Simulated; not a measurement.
**CH7Si radical: a reaction over two bond lengths**

A grid of calculations on the system H₄Si + CH₃, spin multiplicity 2, to see where the energy is lowest and how it rises around there.

The runs use an electronic-structure code; UKS B3LYP-D4/def2-SVP.

## Step 1: Reference run: CH7Si radical, relaxed

The input, input.yaml:

```yaml
crystal:
  periodic: [false, false, false]
  atoms:
    - { symbol: H, position_ang: [-0.249095, -0.046906, -0.125854] }
    - { symbol: Si, position_ang: [1.400404, 0.230612, 0.72189] }
    - { symbol: C, position_ang: [-1.472169, -0.244806, -0.758793] }
    - { symbol: H, position_ang: [1.375252, 1.567699, 1.415401] }
    - { symbol: H, position_ang: [1.636046, -0.861058, 1.732854] }
    - { symbol: H, position_ang: [2.499089, 0.214277, -0.308613] }
    - { symbol: H, position_ang: [-1.543005, -1.33361, -0.925109] }
    - { symbol: H, position_ang: [-1.414586, 0.335423, -1.695916] }
    - { symbol: H, position_ang: [-2.232036, 0.138369, -0.055959] }
magnetization:
  spin_polarized: true
  initial_magnetization: 1
basis:
  gaussian: { orbitals: def2-SVP }
hamiltonian:
  xc: { name: B3LYP }
  dispersion: d4
output:
  forces: true
relax:
  f_tol: 0.02
  max_steps: 120
  constraints: [{ distance: [0, 2] }, { distance: [0, 1] }]
  escape_saddle: false
```

Started as:

```
> dft run input.yaml --threads 1 --pin off --max-ram 2560MiB --backend cpu --events-out ev --progress --plain --runs-dir out
```

The program printed:

```text
Warning: RAYON_NUM_THREADS=1 ignored (pool sized by the plan → 1); use --threads N
The last accepted step is kept in <dir> (removed where the run ends without a failure and the disk answers)
Engine: dft, aarch64-unknown-linux-gnu
Functional definition: B3LYP
  parameter a0 = 0.2
  parameter ax = 0.72
  parameter ac = 0.81
  exchange = (1 - a0 - ax)*slater_x + ax*b88_x + a0*exact_x
  correlation = (1 - ac)*vwn_rpa_c + ac*lyp_c
725 factors; integrals over basis functions are off by at most 4.0e-4 eV
mean field evaluation 1: about -9019.3153 eV, gradient 2.9e1 eV
mean field evaluation 2: about -9015.7509 eV, gradient 3.6e1 eV
mean field evaluation 4: about -9023.7530 eV, gradient 8.9e-1 eV
mean field evaluation 8: about -9023.7645 eV, gradient 2.4e-2 eV
mean field -9023.76447063 eV, -331.6172277685 hartree, gradient 6.1e-5 eV, S^2 0.756360; 0 other end points of the search recorded, 0 dependent functions left out
the calculation of the forces begins
reference -9023.76471520 eV, -331.6172367561 hartree; 14, 13 occupied and 53, 54 virtual orbitals, 725 factors
relax step   1: F+E_penalty+E_count = -9023.93516389 eV  Δ(F+E_penalty+E_count) = +0.000e0 eV  max|allowed force component| = 2.262e-1 eV/Å  Δτ_max = 0.0000 Å  (24 SCF iters, accepted)
  distance H 0 - C 2 held at 1.391289 Å   reaction = +1.6018e0 eV/Å
  distance H 0 - Si 1 held at 1.875242 Å   reaction = -3.1686e-1 eV/Å
these checks for a lower state are left out or cut short: starts, cluster_reference, orbital_swaps, neighbouring_geometries, increment
725 factors; integrals over basis functions are off by at most 3.9e-4 eV
mean field evaluation 16: about -9023.7657 eV, gradient 3.7e-1 eV
mean field -9023.77045906 eV, -331.6174478391 hartree, gradient 1.5e-5 eV, S^2 0.756345; 0 other end points of the search recorded, 0 dependent functions left out
the calculation of the forces begins
reference -9023.77070299 eV, -331.6174568034 hartree; 14, 13 occupied and 53, 54 virtual orbitals, 725 factors
relax step   2: F+E_penalty+E_count = -9023.94091612 eV  Δ(F+E_penalty+E_count) = -5.752e-3 eV  max|allowed force component| = 5.255e-2 eV/Å  Δτ_max = 0.0086 Å  (24 SCF iters, accepted)
  distance H 0 - C 2 held at 1.391289 Å   reaction = +1.7054e0 eV/Å
  distance H 0 - Si 1 held at 1.875242 Å   reaction = -2.0216e-1 eV/Å
these checks for a lower state are left out or cut short: starts, cluster_reference, orbital_swaps, neighbouring_geometries, increment
725 factors; integrals over basis functions are off by at most 3.9e-4 eV
mean field -9023.77086974 eV, -331.6174629313 hartree, gradient 2.6e-5 eV, S^2 0.756354; 0 other end points of the search recorded, 0 dependent functions left out
the calculation of the forces begins
reference -9023.77111341 eV, -331.6174718859 hartree; 14, 13 occupied and 53, 54 virtual orbitals, 725 factors
relax step   3: F+E_penalty+E_count = -9023.94133285 eV  Δ(F+E_penalty+E_count) = -4.167e-4 eV  max|allowed force component| = 2.074e-3 eV/Å  Δτ_max = 0.0050 Å  (22 SCF iters, accepted)
  distance H 0 - C 2 held at 1.391289 Å   reaction = +1.7608e0 eV/Å
  distance H 0 - Si 1 held at 1.875242 Å   reaction = -1.3803e-1 eV/Å
725 factors; integrals over basis functions are off by at most 3.9e-4 eV
mean field evaluation 32: about -9023.7067 eV, gradient 2.5e0 eV
mean field -9023.77086974 eV, -331.6174629313 hartree, gradient 2.6e-5 eV, S^2 0.756354; 1 other end points of the search recorded, 0 dependent functions left out
the calculation of the forces begins
reference -9023.77111341 eV, -331.6174718859 hartree; 14, 13 occupied and 53, 54 virtual orbitals, 725 factors
Total energy: -9023.94157651 eV, -331.6237362896 hartree
Atom 0 at    -0.244992    -0.045916    -0.125248 Å, force    -1.671057    -0.271413    -0.863363 eV/Å
Atom 1 at     1.403676     0.231969     0.723991 Å, force     0.119771     0.020925     0.061976 eV/Å
Atom 2 at    -1.468487    -0.244488    -0.757161 Å, force     1.547158     0.250413     0.799073 eV/Å
Atom 3 at     1.374007     1.559394     1.409322 Å, force     0.002074     0.000366     0.000832 eV/Å
Atom 4 at     1.629483    -0.854054     1.725130 Å, force     0.000828     0.000138     0.000582 eV/Å
Atom 5 at     2.488492     0.212627    -0.303358 Å, force     0.001482    -0.000214     0.000756 eV/Å
Atom 6 at    -1.541104    -1.326192    -0.924876 Å, force    -0.000038     0.000483    -0.000266 eV/Å
Atom 7 at    -1.415818     0.332456    -1.688749 Å, force    -0.000310    -0.000113     0.000570 eV/Å
Atom 8 at    -2.225358     0.134204    -0.059151 Å, force     0.000093    -0.000585    -0.000160 eV/Å
Dipole moment:    -0.123039    -0.020771    -0.063435 e Å
```

It took 10 s on 1 thread of Arm Neoverse V1, shared host; peak memory 0.15 GiB.

The steps of the relaxation:

| step | energy from step 1 (eV) | largest force component (eV/Å) |
| --- | --- | --- |
| 1 | 0.0000 | 0.2262 |
| 2 | -0.0058 | 0.0525 |
| 3 | -0.0062 | 0.0021 |

Close pairs (by a distance rule), those that changed most:

| bond | before (Å) | after (Å) | change (Å) |
| --- | --- | --- | --- |
| Si2–H4 | 1.506 | 1.494 | -0.012 |
| Si2–H6 | 1.506 | 1.494 | -0.012 |
| Si2–H5 | 1.506 | 1.494 | -0.012 |
| C3–H9 | 1.104 | 1.097 | -0.007 |
| C3–H7 | 1.104 | 1.097 | -0.007 |
| C3–H8 | 1.104 | 1.097 | -0.007 |

## Step 2: The grid

- distance H1–C3 (bond that forms): 12 values from 0.963 to 2.463 Å
- distance H1–Si2 (bond that breaks): 12 values from 1.278 to 2.478 Å

Relaxed at each point: all other coordinates. Energies count from a guessed transition structure relaxed with its forming and breaking bonds held. Points are written as (first, second).

Below, 3 of the grid's runs; all are launched alike.

## Step 3: Grid point (1.141 Å, 2.478 Å)

The input, input.yaml:

```yaml
crystal:
  periodic: [false, false, false]
  atoms:
    - { symbol: H, position_ang: [-0.544968, -0.094102, -0.280335] }
    - { symbol: Si, position_ang: [1.633795, 0.268136, 0.843169] }
    - { symbol: C, position_ang: [-1.548373, -0.256987, -0.798531] }
    - { symbol: H, position_ang: [1.507784, 1.612665, 1.482725] }
    - { symbol: H, position_ang: [1.769873, -0.848996, 1.826175] }
    - { symbol: H, position_ang: [2.646863, 0.223825, -0.254303] }
    - { symbol: H, position_ang: [-1.629278, -1.337007, -0.985733] }
    - { symbol: H, position_ang: [-1.516412, 0.326976, -1.729111] }
    - { symbol: H, position_ang: [-2.319388, 0.105496, -0.104154] }
magnetization:
  spin_polarized: true
  initial_magnetization: 1
basis:
  gaussian: { orbitals: def2-SVP }
hamiltonian:
  xc: { name: B3LYP }
  dispersion: d4
output:
  forces: true
relax:
  f_tol: 0.02
  max_steps: 50
  escape_saddle: false
  constraints: [{ distance: [0, 2] }, { distance: [0, 1] }]
```

Started as:

```
> dft run input.yaml --threads 1 --pin off --max-ram 2560MiB --backend cpu --events-out ev --progress --plain --runs-dir out
```

The program printed:

```text
Warning: RAYON_NUM_THREADS=1 ignored (pool sized by the plan → 1); use --threads N
[... 8 set-up lines as earlier in the session ...]
719 factors; integrals over basis functions are off by at most 3.4e-4 eV
mean field evaluation 1: about -9019.8542 eV, gradient 3.0e1 eV
mean field evaluation 2: about -9017.8933 eV, gradient 3.4e1 eV
mean field evaluation 4: about -9024.3999 eV, gradient 3.6e-1 eV
mean field evaluation 8: about -9024.4052 eV, gradient 2.1e-2 eV
mean field evaluation 16: about -9024.4052 eV, gradient 2.7e-5 eV
mean field -9024.40522733 eV, -331.6407751427 hartree, gradient 2.7e-5 eV, S^2 0.752257; 0 other end points of the search recorded, 0 dependent functions left out
the calculation of the forces begins
reference -9024.40547460 eV, -331.6407842298 hartree; 14, 13 occupied and 53, 54 virtual orbitals, 719 factors
relax step   1: F+E_penalty+E_count = -9024.55565345 eV  Δ(F+E_penalty+E_count) = +0.000e0 eV  max|allowed force component| = 2.247e-1 eV/Å  Δτ_max = 0.0000 Å  (25 SCF iters, accepted)
  distance H 0 - C 2 held at 1.141000 Å   reaction = +1.3031e0 eV/Å
  distance H 0 - Si 1 held at 2.478000 Å   reaction = +2.0769e-1 eV/Å
these checks for a lower state are left out or cut short: starts, cluster_reference, orbital_swaps, neighbouring_geometries, increment
719 factors; integrals over basis functions are off by at most 3.3e-4 eV
mean field -9024.44018447 eV, -331.6420597938 hartree, gradient 3.5e-5 eV, S^2 0.751916; 0 other end points of the search recorded, 0 dependent functions left out
the calculation of the forces begins
reference -9024.44043362 eV, -331.6420689502 hartree; 14, 13 occupied and 53, 54 virtual orbitals, 719 factors
relax step   2: F+E_penalty+E_count = -9024.58947862 eV  Δ(F+E_penalty+E_count) = -3.383e-2 eV  max|allowed force component| = 5.484e-2 eV/Å  Δτ_max = 0.0754 Å  (24 SCF iters, accepted)
  distance H 0 - C 2 held at 1.141000 Å   reaction = +9.0364e-1 eV/Å
  distance H 0 - Si 1 held at 2.478000 Å   reaction = -2.4046e-1 eV/Å
these checks for a lower state are left out or cut short: starts, cluster_reference, orbital_swaps, neighbouring_geometries, increment
719 factors; integrals over basis functions are off by at most 3.3e-4 eV
mean field -9024.44123558 eV, -331.6420984218 hartree, gradient 6.6e-6 eV, S^2 0.751943; 0 other end points of the search recorded, 0 dependent functions left out
the calculation of the forces begins
reference -9024.44148445 eV, -331.6421075676 hartree; 14, 13 occupied and 53, 54 virtual orbitals, 719 factors
relax step   3: F+E_penalty+E_count = -9024.59048867 eV  Δ(F+E_penalty+E_count) = -1.010e-3 eV  max|allowed force component| = 8.208e-3 eV/Å  Δτ_max = 0.0068 Å  (23 SCF iters, accepted)
  distance H 0 - C 2 held at 1.141000 Å   reaction = +8.6849e-1 eV/Å
  distance H 0 - Si 1 held at 2.478000 Å   reaction = -2.4080e-1 eV/Å
719 factors; integrals over basis functions are off by at most 3.3e-4 eV
mean field evaluation 32: about -9024.4171 eV, gradient 1.6e0 eV
mean field -9024.44123558 eV, -331.6420984218 hartree, gradient 6.6e-6 eV, S^2 0.751943; 1 other end points of the search recorded, 0 dependent functions left out
the calculation of the forces begins
reference -9024.44148445 eV, -331.6421075676 hartree; 14, 13 occupied and 53, 54 virtual orbitals, 719 factors
Total energy: -9024.59073754 eV, -331.6475925172 hartree
Atom 0 at    -0.553631    -0.095532    -0.284819 Å, force    -0.968903    -0.158140    -0.500205 eV/Å
Atom 1 at     1.625151     0.265959     0.838890 Å, force     0.218297     0.035634     0.112775 eV/Å
Atom 2 at    -1.557033    -0.258492    -0.802997 Å, force     0.770348     0.124911     0.397830 eV/Å
Atom 3 at     1.571538     1.602353     1.504442 Å, force     0.000557    -0.008208    -0.004164 eV/Å
Atom 4 at     1.830876    -0.820530     1.843440 Å, force    -0.000409     0.007243    -0.005912 eV/Å
Atom 5 at     2.693383     0.234451    -0.205006 Å, force    -0.006285     0.000265     0.006802 eV/Å
Atom 6 at    -1.680353    -1.330720    -1.010674 Å, force    -0.003952    -0.003272    -0.002577 eV/Å
Atom 7 at    -1.569046     0.310912    -1.743010 Å, force    -0.003756     0.001199    -0.004478 eV/Å
Atom 8 at    -2.360988     0.091605    -0.140363 Å, force    -0.005895     0.000367    -0.000070 eV/Å
Dipole moment:    -0.047032    -0.008113    -0.024196 e Å
```

It took 9.8 s on 1 thread of Arm Neoverse V1, shared host; peak memory 0.14 GiB.

On the map this point reads −15.0 kcal/mol.

## Step 4: The run at (1.523 Å, 1.278 Å)

The input, input.yaml:

```yaml
crystal:
  periodic: [false, false, false]
  atoms:
    - { symbol: H, position_ang: [0.005306, -8.7e-05, 0.002901] }
    - { symbol: Si, position_ang: [1.128906, 0.187944, 0.582084] }
    - { symbol: C, position_ang: [-1.333801, -0.222413, -0.687673] }
    - { symbol: H, position_ang: [1.180083, 1.510971, 1.279551] }
    - { symbol: H, position_ang: [1.407021, -0.861323, 1.612227] }
    - { symbol: H, position_ang: [2.26694, 0.160626, -0.389319] }
    - { symbol: H, position_ang: [-1.349761, -1.304555, -0.854293] }
    - { symbol: H, position_ang: [-1.248539, 0.385008, -1.594768] }
    - { symbol: H, position_ang: [-2.056256, 0.143827, 0.049191] }
magnetization:
  spin_polarized: true
  initial_magnetization: 1
basis:
  gaussian: { orbitals: def2-SVP }
hamiltonian:
  xc: { name: B3LYP }
  dispersion: d4
output:
  forces: true
relax:
  f_tol: 0.02
  max_steps: 50
  escape_saddle: false
  constraints: [{ distance: [0, 2] }, { distance: [0, 1] }]
```

Started as:

```
> dft run input.yaml --threads 1 --pin off --max-ram 2560MiB --backend cpu --events-out ev --progress --plain --runs-dir out
```

The program printed:

```text
Warning: RAYON_NUM_THREADS=1 ignored (pool sized by the plan → 1); use --threads N
[... 8 set-up lines as earlier in the session ...]
721 factors; integrals over basis functions are off by at most 4.0e-4 eV
mean field evaluation 1: about -9018.8440 eV, gradient 2.6e1 eV
mean field evaluation 2: about -9017.5703 eV, gradient 2.9e1 eV
mean field evaluation 4: about -9022.4268 eV, gradient 6.0e-1 eV
mean field evaluation 8: about -9022.4335 eV, gradient 1.6e-2 eV
mean field -9022.43348329 eV, -331.5683148859 hartree, gradient 1.9e-5 eV, S^2 0.753836; 0 other end points of the search recorded, 0 dependent functions left out
the calculation of the forces begins
reference -9022.43372237 eV, -331.5683236720 hartree; 14, 13 occupied and 53, 54 virtual orbitals, 721 factors
relax step   1: F+E_penalty+E_count = -9022.60958036 eV  Δ(F+E_penalty+E_count) = +0.000e0 eV  max|allowed force component| = 7.844e-2 eV/Å  Δτ_max = 0.0000 Å  (24 SCF iters, accepted)
  distance H 0 - C 2 held at 1.523000 Å   reaction = -2.0570e0 eV/Å
  distance H 0 - Si 1 held at 1.278001 Å   reaction = -8.3139e0 eV/Å
these checks for a lower state are left out or cut short: starts, cluster_reference, orbital_swaps, neighbouring_geometries, increment
721 factors; integrals over basis functions are off by at most 4.0e-4 eV
mean field evaluation 16: about -9022.4326 eV, gradient 7.0e-1 eV
mean field -9022.43932111 eV, -331.5685294216 hartree, gradient 6.6e-5 eV, S^2 0.753910; 0 other end points of the search recorded, 0 dependent functions left out
the calculation of the forces begins
reference -9022.43955966 eV, -331.5685381884 hartree; 14, 13 occupied and 53, 54 virtual orbitals, 721 factors
relax step   2: F+E_penalty+E_count = -9022.61619831 eV  Δ(F+E_penalty+E_count) = -6.618e-3 eV  max|allowed force component| = 3.835e-2 eV/Å  Δτ_max = 0.0278 Å  (25 SCF iters, accepted)
  distance H 0 - C 2 held at 1.523000 Å   reaction = -1.9410e0 eV/Å
  distance H 0 - Si 1 held at 1.278001 Å   reaction = -8.1344e0 eV/Å
these checks for a lower state are left out or cut short: starts, cluster_reference, orbital_swaps, neighbouring_geometries, increment
721 factors; integrals over basis functions are off by at most 4.0e-4 eV
mean field -9022.43938277 eV, -331.5685316877 hartree, gradient 1.1e-5 eV, S^2 0.753913; 0 other end points of the search recorded, 0 dependent functions left out
the calculation of the forces begins
reference -9022.43962131 eV, -331.5685404537 hartree; 14, 13 occupied and 53, 54 virtual orbitals, 721 factors
relax step   3: F+E_penalty+E_count = -9022.61634324 eV  Δ(F+E_penalty+E_count) = -1.449e-4 eV  max|allowed force component| = 1.415e-2 eV/Å  Δτ_max = 0.0046 Å  (22 SCF iters, accepted)
  distance H 0 - C 2 held at 1.523000 Å   reaction = -1.9183e0 eV/Å
  distance H 0 - Si 1 held at 1.278001 Å   reaction = -8.1080e0 eV/Å
721 factors; integrals over basis functions are off by at most 4.0e-4 eV
mean field evaluation 32: about -9022.4329 eV, gradient 6.2e-1 eV
mean field -9022.43938277 eV, -331.5685316877 hartree, gradient 1.1e-5 eV, S^2 0.753913; 1 other end points of the search recorded, 0 dependent functions left out
the calculation of the forces begins
reference -9022.43962131 eV, -331.5685404537 hartree; 14, 13 occupied and 53, 54 virtual orbitals, 721 factors
Total energy: -9022.61658178 eV, -331.5750436311 hartree
Atom 0 at     0.005741     0.000122     0.003118 Å, force    -5.444111    -0.912684    -2.805908 eV/Å
Atom 1 at     1.129348     0.188104     0.582304 Å, force     7.126282     1.192411     3.673371 eV/Å
Atom 2 at    -1.333350    -0.222338    -0.687443 Å, force    -1.688830    -0.280737    -0.870898 eV/Å
Atom 3 at     1.154317     1.519292     1.266387 Å, force     0.000981    -0.002894    -0.002504 eV/Å
Atom 4 at     1.378495    -0.871698     1.609641 Å, force    -0.000824     0.003515    -0.001646 eV/Å
Atom 5 at     2.248474     0.150470    -0.411079 Å, force    -0.002326    -0.001083     0.003042 eV/Å
Atom 6 at    -1.321746    -1.305032    -0.848426 Å, force     0.001018     0.014148     0.000859 eV/Å
Atom 7 at    -1.225946     0.397660    -1.583181 Å, force    -0.001537    -0.006584     0.012463 eV/Å
Atom 8 at    -2.035434     0.143419     0.068580 Å, force     0.009347    -0.006093    -0.008777 eV/Å
Dipole moment:    -0.124312    -0.020893    -0.064056 e Å
```

Wall time 10 s (1 thread of Arm Neoverse V1, shared host); peak memory 0.15 GiB.

Relaxation path:

| step | energy from step 1 (eV) | largest force component (eV/Å) |
| --- | --- | --- |
| 1 | 0.0000 | 0.0784 |
| 2 | -0.0066 | 0.0384 |
| 3 | -0.0068 | 0.0141 |

Close pairs (by a distance rule), those that changed most:

| bond | before (Å) | after (Å) | change (Å) |
| --- | --- | --- | --- |
| Si2–H6 | 1.496 | 1.497 | +0.000 |
| Si2–H4 | 1.496 | 1.497 | +0.000 |
| Si2–H5 | 1.496 | 1.497 | +0.000 |
| C3–H7 | 1.095 | 1.095 | -0.000 |
| C3–H8 | 1.095 | 1.095 | -0.000 |
| C3–H9 | 1.095 | 1.095 | -0.000 |
| H1–Si2 | 1.278 | 1.278 | -0.000 |

That is 30.6 kcal/mol from the zero.

[end of part 1 of 2]
